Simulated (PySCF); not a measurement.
**C4H8S: core ionisation energies**

Compound: tetrahydrothiophene, C₄H₈S.
Numbering: `[CH2:1]1[CH2:2][CH2:3][S:4][CH2:5]1`

Level of theory: delta-SCF UKS SCAN, pcX-2 on the ionised atom, pcseg-1 elsewhere, spin-free X2C in PySCF. Each binding energy is the total energy of the core-ionised species, with the hole localised on one atom, minus that of the ground state; both are solved self-consistently, so orbital relaxation is included.

Task: List the computed XPS lines with their assignment.

Result: 
| atom(s) | environment | level | binding energy (eV) | above the level's lowest (eV) | count |
| --- | --- | --- | --- | --- | --- |
| S4 | sulfide sulfur | S 1s | 2476.50 | 0.00 | 1 |
| C3/C5 | sp3 carbon bound to sulfur | C 1s | 291.05 | +0.15 | 2 |
| C1/C2 | ring CH2 carbon | C 1s | 290.90 | 0.00 | 2 |

The 2 C 1s values lie within 0.15 eV of each other; Gaussian lines of 0.5 eV full width would blend them into one maximum.

Task: Which photon energy gives electrons from C 1s of C1/C2 a kinetic energy of 100 eV, and what is their de Broglie wavelength?

Result: hν = 290.90 + 100 = 390.90 eV, recoil neglected; λ = 12.264 Å/√(E/eV) = 1.23 Å.

The first atom of each set that the bonding makes equivalent was ionised and stands for the set. Not every level is listed. Geometry: PBE0-D3(BJ)/def2-SVP, one conformer, isolated molecule.

The PySCF run behind this (13 atoms in its input) needed 25 s of wall time on one thread (processor not recorded).
